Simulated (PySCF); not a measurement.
Match the calculated data to a structure.

All candidates are C4H7S (charge -1).

| technique | computed result |
| --- | --- |
| Rotational structure | rotational constants A, B, C: 5.039, 3.338, 2.201 GHz [PBE0-D3(BJ)/def2-SVP] |
| 13C NMR | chemical shifts (computed TMS as zero) by class: 185.3 (1 C), 94.0 (1 C), 43.8 (1 C), 19.1 (1 C) ppm [GIAO PBE0/pcSseg-1] |
| 1H NMR | chemical shifts (computed TMS as zero) by class: 4.42 (1 H), 4.04 (1 H), 1.72 (2 H), 1.09 (3 H) ppm [GIAO PBE0/pcSseg-1] |
| NMR, other nuclei | isotropic shieldings of nuclei other than C and H, by class: 504 (1 S) ppm [GIAO PBE0/pcSseg-1] |

Electronic properties: PySCF, gas phase, density fitting. Levels stand in brackets. Isolated species at its PBE0-D3(BJ)/def2-SVP geometry (one conformer only). The HOMO energy is positive, so at this level the finite basis confines the outermost electrons. No diffuse functions stand in pcSseg-1, which bears on an anion's orbital energies. NMR classes are plain means over equivalent atoms (diastereotopic ones count apart unless rotation or inversion swaps them), as if these changed places fast.

**Question.** Which candidate is it?
A. `C=C(C)C[S-]`
B. `CC/C=C/[S-]`
C. `C=C([S-])CC`
D. `C/C=C(/C)[S-]`

**Answer.** C. It is `C=C([S-])CC`. Numbering: `[CH2:1]=[C:2]([S-:3])[CH2:4][CH3:5]`. 4 carbons fall into 4 classes; from least to most shielded: fully substituted alkene carbon [C2] (185.3 ppm), carbon bonded to C and 2 H [C1] (94.0 ppm), allylic carbon [C4] (43.8 ppm), methyl carbon [C5] (19.1 ppm). Hydrogen classes from least to most shielded: 1 H on a carbon bonded to C and 2 H, C1 (4.42 ppm), 1 H on a carbon bonded to C and 2 H, C1 (4.04 ppm), 2 H on an allylic carbon, C4 (1.72 ppm), 3 H on a methyl carbon, C5 (1.09 ppm, a mean of values up to 2.8 ppm apart in this geometry). The other shieldings belong to: 504 ppm, sulfur bonded to C [S3]. The optimised geometry has point group C1 and is an asymmetric top.

The others, at the same levels:
- `CC/C=C/[S-]` fails: its computed 13C shifts are 168.8 (1 C), 115.3 (1 C), 33.3 (1 C), 21.5 (1 C) ppm, 1H shifts are 7.33 (1 H), 4.70 (1 H), 1.90 (2 H), 0.59 (3 H) ppm and rotational constant A is 18.533 GHz (against 5.039 GHz).
- `C=C(C)C[S-]` fails: its computed 13C shifts are 173.6 (1 C), 97.4 (1 C), 48.8 (1 C), 25.0 (1 C) ppm, 1H shifts are 4.36 (1 H), 3.79 (1 H), 3.26 (2 H), 2.23 (3 H) ppm and rotational constant A is 7.244 GHz (against 5.039 GHz).
- `C/C=C(/C)[S-]` fails: its computed 13C shifts are 168.9 (1 C), 104.4 (1 C), 37.4 (1 C), 19.1 (1 C) ppm, 1H shifts are 4.64 (1 H), 1.93 (3 H), 1.71 (3 H) ppm and smallest rotational constant is 2.059 GHz (against 2.201 GHz).

Each candidate is one conformer, not necessarily the lowest. Dipoles, sizes and rotational constants follow the conformer. The torsions of the flexible species, by atom-mapped SMILES:
- `[CH2:1]=[C:2]([S-:3])[CH2:4][CH3:5]`: C1–C2–C4–C5 -120°
- `[CH3:1][CH2:2]/[CH:3]=[CH:4]/[S-:5]`: C1–C2–C3–C4 116°
- `[CH2:1]=[C:2]([CH3:3])[CH2:4][S-:5]`: C1–C2–C4–S5 -120°

Wall-clock times with 12 atoms in the input: PBE0/pcSseg-1 NMR shielding (4 runs), 7.3 to 11 s each; PBE0-D3(BJ)/def2-SVP geometry optimisation (4 runs), 13 to 35 s each. They ran on one thread (processor not recorded). The times give a sense of scale, and aren't a controlled comparison.
